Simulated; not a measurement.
How the width of the whole s-p valence band of cubic BN moves with the method

No measured value is used here.

| level (code) | value (eV) | cell (Å³/atom) |
|---|---|---|
| LDA | 20.07 | 5.91 |
| PBE | 20.22 | 5.91 |
| PBEsol | 20.24 | 5.91 |
| PBEsol-D3(BJ) | 20.46 | 5.80 |
| rVV10 | 19.89 | 6.02 |
| r²SCAN | 21.28 | 5.91 |
| r²SCAN-D4 | 21.41 | 5.85 |
| B3LYP (VWN-RPA form) | 21.53 | 5.91 |
| HSE06-D3(BJ) | 22.45 | 5.74 |
| PBE0-D3(BJ) | 22.49 | 5.73 |
| r²SCANh | 21.89 | 5.91 |
| Hartree–Fock | 27.34 | 5.91 |

Widths are read from band energies on the run's k points.  Values are at the measured cell; PBEsol-D3(BJ) at the level's own equilibrium cell; rVV10 at the level's own equilibrium cell; r²SCAN-D4 at the level's own relaxed cell; HSE06-D3(BJ) at the level's own equilibrium cell; PBE0-D3(BJ) at the level's own equilibrium cell. Cutoffs and k meshes differ between the levels. The program's density-functional and Hartree–Fock values are scalar-relativistic unless marked +SOC, with PAW data made under PBE.

The program is a code for electronic structure.
